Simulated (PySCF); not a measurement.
Gas-phase reaction: 4 HCl + C4H8 (1-butene) = 4 CH3Cl

Computed with PySCF and rigid-rotor harmonic-oscillator thermochemistry at 1 bar. The comparison is the NASA 1993 polynomial table, which mixes measured and estimated data. † marks an energy on the PBE0/def2-TZVP geometry and frequencies; other levels use their own. 6-31G* has spherical d functions here. All species are closed-shell singlets.

| level | ΔH°(298 K), kJ |
|---|---|
| table | 41.9 |
| HF/6-31G* | [?] |
| HF/def2-TZVP† | [?] |
| M06-2X/def2-TZVP† | 9.2 |
| PBE/def2-SVP | 26.0 |
| PBE/def2-TZVP† | [?] |
| PBE0/def2-QZVP† | 17.1 |
| PBE0/def2-SVP† | 32.4 |
| LDA/def2-TZVP† | [?] |

Q: Fill in the missing entries.

A: 
- HF/6-31G*, ΔH°(298 K), kJ: -35.0
- HF/def2-TZVP†, ΔH°(298 K), kJ: 24.7
- PBE/def2-TZVP†, ΔH°(298 K), kJ: 11.3
- LDA/def2-TZVP†, ΔH°(298 K), kJ: 12.4
